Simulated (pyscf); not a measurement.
Single points on ωB97X-D3(BJ)/def2-SVP structures (PySCF, gas phase).

SMILES: C[Si](=C)Cl
```xyz
9

C      1.4434    -0.6185     0.6154
Si     0.1231     0.0979    -0.1601
C     -0.3903     1.8828    -0.1448
Cl    -1.1788    -1.0091    -1.3031
H      1.6631    -1.6867     0.5459
H      2.1272    -0.0150     1.2201
H     -1.4014     1.9884     0.2781
H     -0.4092     2.2864    -1.1689
H      0.3153     2.4714     0.4605
```
Charge 0, spin multiplicity 1.

Q: How much does it cost (ΔH, 298 K, ωB97M-D3(BJ)/def2-TZVP) to split H₂C=Si(CH₃)–Cl (SMILES C=[Si](C)Cl) at its C–Si bond into [H₂C=Si–Cl]• + CH₃•?

A: C–Si to [H₂C=Si–Cl]• + CH₃•: 354.4 kJ/mol. The 7 functionals that were run give +342.1 (B3LYP-D3(BJ)) to +369.1 kJ/mol (ωB97X-D3(BJ)/def2-TZVP). [H₂C=Si–Cl]• is drawn with the double bond kept and the spin at the cut bond, but its C–Si bond relaxes to about single-bond length, so it is better read as the silylene •CH₂–Si–Cl; the ΔH includes this relaxation. H₂C=Si(CH₃)–Cl lies 33.3 kJ/mol over its isomer H₂C=CH–SiH₂–Cl (electronic energy, ωB97M-D3(BJ)/def2-TZVP). Other isomers of [H₂C=Si–Cl]• were not searched in full and may lie lower.
